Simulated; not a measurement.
HGa–C–P⁺, quintet: the ladder up to UCCSDT(Q)

Geometry: that of the HGa–C–P, quartet, kept fixed.

```xyz
4

Ga    0.0000   -0.3438    1.0741
C     0.0000   -0.0973   -0.7980
P     0.0000   -0.3006   -2.4835
H     0.0000    0.7417    2.2073
```

Basis cc-pVDZ. Correlated methods freeze the noble-gas cores and the filled d shells of p-block atoms, which leaves 12 electrons in 44 orbitals. R marks a restricted (for open shells ROHF) determinant, U an unrestricted one. No spin–orbit coupling is included, and no scalar relativity.

Full CI isn't at hand for all of this; UCCSDT(Q) serves as the reference, and is uncertain by about the last step of the cluster series. The frozen core follows each run's orbitals, which can shift R against U totals by a few meV for light atoms and by up to 0.1 eV past Ca.

```
UHF ⟨S²⟩                          : 6.053
T1 diagnostic (RCCSD)             : 0.0305
largest doubles amplitude (RCCSD) : 0.059
T1 diagnostic (UCCSD)             : 0.0299
```

```tsv
level	E − E(UCCSDT(Q)) (kJ/mol)	share of correlation (%)	wall time
UHF	645.8	4.77	–
UMP2	144.1	78.75	–
UCCSD	28.1	95.85	–
UCCSD(T)	7.2	98.95	24 s
UCCSDT	1.9	99.72	–
```

The correlation energy at UCCSDT(Q), counted from RHF, is -7.029 eV. That run took 2 min on 1 thread of Arm Neoverse V2, shared host.

Run but not shown, since their state or frozen core can't be matched to the reference's or they repeat it: RHF, RMP2, RCCSD, RCCSD(T), BCCD(T), RCCSDT, RCCSDT(Q).

Times hold each run's SCF and search for its determinant on a shared host, so for small cases they say little of a method's own cost; they ran on 1 thread of Arm Neoverse V2.
